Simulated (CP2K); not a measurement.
**CH8Si2 (SMILES [SiH3]C[SiH3]) at PM3**

What is the vertical singlet–triplet gap of CH8Si2 at PM3? 

The results are computed with CP2K 2026.2.

7 further runs of the same task are left out: 2 that didn't finish, 5 set aside as unsound or not needed.

## Step 1: The structure to begin with

CH8Si2 has 11 atoms, charge 0, and is taken as a singlet. As SMILES, `[SiH3]C[SiH3]`. The shape is that of a PBE0-D4/def2-TZVP optimisation.

Bond lengths: Si1–C2 1.872 Å, C2–Si3 1.872 Å, Si1–H4 1.488 Å, Si1–H5 1.487 Å, Si1–H6 1.487 Å, C2–H7 1.095 Å, C2–H8 1.095 Å, Si3–H9 1.487 Å, Si3–H10 1.487 Å, Si3–H11 1.488 Å. Some angles: Si1–C2–Si3 114.4°, Si1–C2–H7 108.8°, Si1–C2–H8 108.8°, Si3–C2–H7 108.8°, Si3–C2–H8 108.8°, C2–Si1–H4 111.1°, C2–Si1–H5 110.2°, C2–Si1–H6 110.2°, C2–Si3–H9 110.2°, C2–Si3–H10 110.2°.

## Step 2: A single-point energy at PM3

Contents of mol.inp:

```
&GLOBAL
   PROJECT mol
   RUN_TYPE ENERGY
   PRINT_LEVEL MEDIUM
&END GLOBAL

&FORCE_EVAL
   METHOD QS
   &DFT
      &QS
         METHOD PM3
         EPS_DEFAULT 1.0E-10
         &SE
            &COULOMB
               CUTOFF [angstrom] 50
               RC_RANGE [angstrom] 0
            &END COULOMB
            &EXCHANGE
               CUTOFF [angstrom] 50
               RC_RANGE [angstrom] 0
            &END EXCHANGE
         &END SE
      &END QS
      &POISSON
         PERIODIC NONE
         POISSON_SOLVER ANALYTIC
      &END POISSON
      &SCF
         SCF_GUESS ATOMIC
         EPS_SCF 1.0E-06
         MAX_SCF 150
         &DIAGONALIZATION
            ALGORITHM STANDARD
         &END DIAGONALIZATION
         &MIXING
            METHOD DIRECT_P_MIXING
            ALPHA 0.4
         &END MIXING
      &END SCF
      &PRINT
         &MOMENTS
            PERIODIC F
            REFERENCE COM
            MAX_MOMENT 1
         &END MOMENTS
         &MO ON
            ENERGIES T
            OCCUPATION_NUMBERS T
            NDIGITS 6
            &EACH
               QS_SCF 0
            &END EACH
            ADD_LAST NUMERIC
         &END MO
         &HIRSHFELD OFF
         &END HIRSHFELD
      &END PRINT
   &END DFT
   &SUBSYS
      &CELL
         ABC 20.7 20.1 19.4
         PERIODIC NONE
      &END CELL
      &COORD
         UNIT bohr
         Si    -2.1901548     1.9553374    -0.6513130
         C     -0.5411042    -1.1743514    -0.6908650
         Si     2.5231245    -1.2327439     1.0763691
         H     -4.6029949     1.8458845    -2.0909631
         H     -0.5546535     3.9285894    -1.8057467
         H     -2.7661622     2.7151774     1.9929430
         H     -1.8029877    -2.6033245     0.1147631
         H     -0.1879144    -1.7174398    -2.6565203
         H      2.0988243    -0.5751759     3.7761641
         H      4.3124684     0.6363086    -0.0219208
         H      3.7115355    -3.7782806     0.9570707
      &END COORD
      &TOPOLOGY
         &CENTER_COORDINATES
         &END CENTER_COORDINATES
      &END TOPOLOGY
   &END SUBSYS
&END FORCE_EVAL
```

Command:

```console
$ OMP_NUM_THREADS=1 cp2k.psmp -i mol.inp > mol.out 2>&1
```

The program printed:

```text
CP2K| version string:                                       CP2K version 2026.2
[...]
 GLOBAL| Method name                                                        CP2K
[...]
 GLOBAL| Run type                                                         ENERGY
[...]
                             - Atoms:                                         11
[...]
                             - Spherical basis functions:                     20
[...]
 Number of electrons:                                                         20
[...]
     1 P_Mix/Diag. 0.40E+00    0.0     0.80837653        -9.6552309498 -9.66E+00
[...]
    16 DIIS/Diag.  0.29E-07    0.0     0.00000005       -14.1943166002 -7.92E-13
  *** SCF run converged in    16 steps ***
  Core-core repulsion energy [eV]:                            849.48577675158322
  Core Hamiltonian energy [eV]:                              -531.52804611547606
  Two-electron integral energy [eV]:                        -1408.40945645294005
  Electronic energy [eV]:                                   -1235.73277434194597
  Total energy [eV]:                                         -386.24699759036281
  Atomic reference energy [eV]:                               386.27872499913650
  Heat of formation [kcal/mol]:                                 0.73165148557581
[...]
 SE_DIPOLE| Moment [Debye]          0.18153170       0.39397687       0.23171501
 SE_DIPOLE| Derivative [a.u.]       0.00000000       0.00000000       0.00000000
 ENERGY| Total FORCE_EVAL ( QS ) energy [hartree]            -14.194316600230557
[...]
```

It took 0.18 s on 1 thread of Arm Neoverse V2, shared host.

## Step 3: The triplet at the same level

Contents of mol.inp:

```
&GLOBAL
 PROJECT_NAME mol
 RUN_TYPE ENERGY
 PRINT_LEVEL MEDIUM
&END

&FORCE_EVAL
 METHOD Quickstep
 &DFT
  MULTIPLICITY 3
  LSD T
  &QS
   METHOD PM3
   EPS_DEFAULT 1.0E-10
   &SE
    &COULOMB
     CUTOFF [angstrom] 50
     RC_RANGE [angstrom] 0
    &END
    &EXCHANGE
     CUTOFF [angstrom] 50
     RC_RANGE [angstrom] 0
    &END
   &END
  &END
  &POISSON
   PERIODIC NONE
   POISSON_SOLVER ANALYTIC
  &END
  &SCF
   SCF_GUESS ATOMIC
   EPS_SCF 1.0E-06
   MAX_SCF 150
   &DIAGONALIZATION
    ALGORITHM STANDARD
   &END
   &MIXING
    METHOD DIRECT_P_MIXING
    ALPHA 0.4
   &END
  &END
  &PRINT
   &MOMENTS
    PERIODIC F
    REFERENCE COM
    MAX_MOMENT 1
   &END
   &MO ON
    ENERGIES T
    OCCUPATION_NUMBERS T
    NDIGITS 6
    &EACH
     QS_SCF 0
    &END
    ADD_LAST NUMERIC
   &END
   &HIRSHFELD OFF
   &END
  &END
 &END
 &SUBSYS
  &CELL
   ABC 20.7 20.1 19.4
   PERIODIC NONE
  &END
  &COORD
   UNIT bohr
   Si    -2.1901548     1.9553374    -0.6513130
   C     -0.5411042    -1.1743514    -0.6908650
   Si     2.5231245    -1.2327439     1.0763691
   H     -4.6029949     1.8458845    -2.0909631
   H     -0.5546535     3.9285894    -1.8057467
   H     -2.7661622     2.7151774     1.9929430
   H     -1.8029877    -2.6033245     0.1147631
   H     -0.1879144    -1.7174398    -2.6565203
   H      2.0988243    -0.5751759     3.7761641
   H      4.3124684     0.6363086    -0.0219208
   H      3.7115355    -3.7782806     0.9570707
  &END
  &TOPOLOGY
   &CENTER_COORDINATES
   &END
  &END
 &END
&END
```

Command:

```console
$ OMP_NUM_THREADS=1 cp2k.psmp mol.inp > mol.out
```

The program printed:

```text
CP2K| version string:                                       CP2K version 2026.2
[...]
 GLOBAL| Method name                                                        CP2K
[...]
 GLOBAL| Run type                                                         ENERGY
[...]
                             - Atoms:                                         11
[...]
                             - Spherical basis functions:                     20
[...]
 Number of electrons:                                                         11
[...]
     1 P_Mix/Diag. 0.40E+00    0.0     0.41239982        -9.6552309498 -9.66E+00
[...]
    61 DIIS/Diag.  0.17E-05    0.0     0.00000081       -13.9759401611  1.75E-10
  *** SCF run converged in    61 steps ***
  Core-core repulsion energy [eV]:                            849.48577675158322
  Core Hamiltonian energy [eV]:                              -531.86925122783134
  Two-electron integral energy [eV]:                        -1395.84239600980140
  Electronic energy [eV]:                                   -1229.79044923273227
  Total energy [eV]:                                         -380.30467248114888
  Atomic reference energy [eV]:                               386.27872499913650
  Heat of formation [kcal/mol]:                               137.76493475642036
[...]
 SE_DIPOLE| Moment [Debye]          0.29408371       0.63964712       0.37721852
 SE_DIPOLE| Derivative [a.u.]       0.00000000       0.00000000       0.00000000
 ENERGY| Total FORCE_EVAL ( QS ) energy [hartree]            -13.975940161143935
[...]
```

It took 0.32 s on 1 thread of Arm Neoverse V2, shared host.

## Step 4: What came out

At PM3:

| quantity | value |
| --- | --- |
| singlet: total energy | -14.19432 Eh |
| singlet: dipole moment | 0.49 D |
| singlet: HOMO energy | -10.30 eV |
| singlet: heat of formation | 0.7 kcal/mol |
| triplet: total energy | -13.97594 Eh |
| triplet: dipole moment | 0.80 D |
| triplet: HOMO energy (highest over α and β) | -5.25 eV |
| triplet: heat of formation | 137.8 kcal/mol |
| vertical energy of the triplet above the singlet | 5.942 eV |

What this shows: At this shape the triplet lies 5.94 eV (573 kJ/mol) above the singlet.
